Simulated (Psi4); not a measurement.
# [CF3]+ (SMILES F[C+](F)F): r2SCAN/6-311+G(d,p) (sweep point 4)

What is the vertical ionisation energy of [CF3]+ at r2SCAN/6-311+G** (sweep point 4)? 

The results are computed with Psi4 1.11.

4 further runs of the same task are left out: 4 set aside as unsound or not needed.

## (1) Starting point

[CF3]+: 4 atoms, total charge +1, spin state singlet. As SMILES, `F[C+](F)F`. Geometry: relaxed at PBE0-D4/def2-TZVP.

Bond lengths: F1–C2 1.230 Å, C2–F3 1.230 Å, C2–F4 1.230 Å. Angles: F1–C2–F3 120.0°, F1–C2–F4 120.0°, F3–C2–F4 120.0°.

## (2) A single-point energy at r2SCAN/6-311+G(d,p) (sweep point 4)

The input, cf3.in:

```
memory 1600 mb

molecule {
  1 1
  F      1.32016267    -0.21656261     1.89993065
  C      0.00000000     0.00000000     0.00000000
  F     -1.15178807    -1.83945941    -0.83034566
  F     -0.16818563     2.05602202    -1.06958499
  units au
  symmetry c1
}

set basis 6-311+G**
set reference rks
set puream true
set scf_type pk
set dft_radial_points 50
set dft_spherical_points 194

E, wfn = energy("r2scan", return_wfn=True)
```

On the command line:

```
$ psi4 cf3.in cf3.out -n 1
```

cf3.out, shortened:

```text
[...]
  Running in c1 symmetry.
[...]
  Nuclear repulsion =  130.092792062565593
[...]
  Multiplicity = 1
[...]
  Nalpha       = 16
  Nbeta        = 16
[...]
    Number of basis functions: 88
[...]
   @RKS iter   1:  -337.15438010804951    5.08405e-01   4.36785e-03 ADIIS/DIIS
[...]
   @RKS iter   8:  -337.19424765780673   -4.97209e-09   5.30336e-08 DIIS
[...]
    Orbital Energies [Eh]
    ---------------------
    Doubly Occupied:
       1A    -24.917529     2A    -24.917519     3A    -24.917506
       4A    -10.701609     5A     -1.705672     6A     -1.615280
       7A     -1.615276     8A     -1.019695     9A     -0.951970
      10A     -0.951966    11A     -0.915217    12A     -0.796442
      13A     -0.796434    14A     -0.784986    15A     -0.784978
      16A     -0.740267
[...]
  @RKS Final Energy:  -337.19424765780673
   => Energetics <=
    Nuclear Repulsion Energy =            130.0927920625655929
    One-Electron Energy =                -714.8319437143493360
    Two-Electron Energy =                 283.8970159820496519
    DFT Exchange-Correlation Energy =     -36.3521119880726999
    Empirical Dispersion Energy =           0.0000000000000000
    VV10 Nonlocal Energy =                  0.0000000000000000
    Total Energy =                       -337.1942476578067271
[...]
 Multipole Moments:
 ------------------------------------------------------------------------------------
     Multipole            Electronic (a.u.)      Nuclear  (a.u.)        Total (a.u.)
 ------------------------------------------------------------------------------------
 L = 1.  Multiply by 2.5417464519 to convert [e a0] to [Debye]
 Dipole X            :         -0.0000324           -0.0000164           -0.0000489
 Dipole Y            :         -0.0000050            0.0000000           -0.0000050
 Dipole Z            :          0.0000028            0.0000000            0.0000028
 Magnitude           :                                                    0.0000492
[...]
```

Wall time 9 s (1 thread of Intel Xeon Platinum 8259CL at 2.50GHz (Skylake/Cascade Lake), shared host); peak memory 0.53 GiB.

## (3) Doublet [CF3]2+, same level

The input, job.dat:

```
memory 1.6 GB

molecule {
  2 2
  F      1.32016267    -0.21656261     1.89993065
  C      0.00000000     0.00000000     0.00000000
  F     -1.15178807    -1.83945941    -0.83034566
  F     -0.16818563     2.05602202    -1.06958499
  units bohr
  symmetry c1
}

set globals {
  basis                6-311+G**
  reference            uks
  puream               true
  scf_type             pk
  dft_radial_points    50
  dft_spherical_points 194
  maxiter              150
}

E, wfn = energy('r2scan', return_wfn=True)
print_variables()
```

On the command line:

```
$ psi4 -n 1 job.dat job.out
```

job.out, shortened:

```text
[...]
  Running in c1 symmetry.
[...]
  Nuclear repulsion =  130.092792062565593
[...]
  Multiplicity = 2
[...]
  Nalpha       = 16
  Nbeta        = 15
[...]
    Number of basis functions: 88
[...]
   @UKS iter   1:  -336.24277392562777    1.42001e+00   3.36136e-03 ADIIS/DIIS
[...]
   @UKS iter  10:  -336.28460403369513   -6.42098e-09   1.54646e-07 DIIS
[...]
   @S^2 Observed:                7.540948716E-01
[...]
    Orbital Energies [Eh]
    ---------------------
    Alpha Occupied:
       1A    -25.338655     2A    -25.338632     3A    -25.338623
       4A    -11.074189     5A     -2.092811     6A     -2.007157
       7A     -2.007140     8A     -1.386184     9A     -1.326934
      10A     -1.326929    11A     -1.274486    12A     -1.195560
      13A     -1.195534    14A     -1.156341    15A     -1.156331
      16A     -1.153471
    Alpha Virtual:
      17A     -0.776802    18A     -0.600079    19A     -0.407164
      20A     -0.407114    21A     -0.343238    22A     -0.304089
      23A     -0.283339    24A     -0.283318    25A     -0.167818
[...]
  @UKS Final Energy:  -336.28460403369513
   => Energetics <=
    Nuclear Repulsion Energy =            130.0927920625655929
    One-Electron Energy =                -702.3441756017361968
    Two-Electron Energy =                 271.7793914413090306
    DFT Exchange-Correlation Energy =     -35.8126119358336297
    Empirical Dispersion Energy =           0.0000000000000000
    VV10 Nonlocal Energy =                  0.0000000000000000
    Total Energy =                       -336.2846040336951319
[...]
 Multipole Moments:
 ------------------------------------------------------------------------------------
     Multipole            Electronic (a.u.)      Nuclear  (a.u.)        Total (a.u.)
 ------------------------------------------------------------------------------------
 L = 1.  Multiply by 2.5417464519 to convert [e a0] to [Debye]
 Dipole X            :          0.0000145           -0.0000164           -0.0000019
 Dipole Y            :          0.0000161            0.0000000            0.0000161
 Dipole Z            :          0.0000592            0.0000000            0.0000592
 Magnitude           :                                                    0.0000614
[...]
```

Wall time 11 s (1 thread of Intel Xeon Platinum 8259CL at 2.50GHz (Skylake/Cascade Lake), shared host); peak memory 0.53 GiB.

## (4) Outcome

At r2SCAN/6-311+G** (sweep point 4):

| quantity | value |
| --- | --- |
| singlet [CF3]+: total energy | -337.19425 Eh |
| singlet [CF3]+: HOMO energy | -20.14 eV |
| singlet [CF3]+: LUMO energy | -11.51 eV |
| singlet [CF3]+: HOMO–LUMO gap | 8.64 eV |
| doublet [CF3]2+: total energy | -336.28460 Eh |
| doublet [CF3]2+: HOMO energy (highest over α and β) | -31.02 eV |
| doublet [CF3]2+: LUMO energy (lowest over α and β) | -29.35 eV |
| doublet [CF3]2+: ⟨S²⟩ | 0.754 |
| vertical ionisation energy (to the doublet dication) | 24.753 eV |

What this shows: Removing an electron at fixed nuclei costs 24.75 eV (571 kcal/mol). The negative HOMO energy of the first species, 20.14 eV, lies 4.61 eV below that difference.
